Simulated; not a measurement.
A run for the program: U-r2SCAN/cc-pV(T+d)Z on CS, a point of a bond scan (R = 1.379 Å). Files ending in .json are basis or fitting sets from the Basis Set Exchange.

Input:
```yaml
crystal:
  periodic: [false, false, false]
  atoms:
    - {symbol: C, position_ang: [-0.00000000, -0.00000000, -1.11416208]}
    - {symbol: S, position_ang: [0.00000000, 0.00000000, 0.26461349]}
basis:
  gaussian:
    orbitals: cc-pV_T+d_Z.json
hamiltonian:
  xc: {name: r2SCAN}
magnetization: {spin_polarized: true, initial_magnetization: 0}
```

The head of its log:

```
WARN dft: RAYON_NUM_THREADS=1 ignored (pool sized by the plan → 1); use --threads N
Functional definition: r2SCAN
integrals: 0.01 GiB planned
460 factors; their error is unknown
mean field: 0.17 GiB planned
mean field evaluation 1: about -11859.9835 eV, gradient 4.2e1 eV
mean field evaluation 2: about -11829.0804 eV, gradient 7.9e1 eV
```

Question: Predict the final total energy.

Answer: -436.1564 hartree.
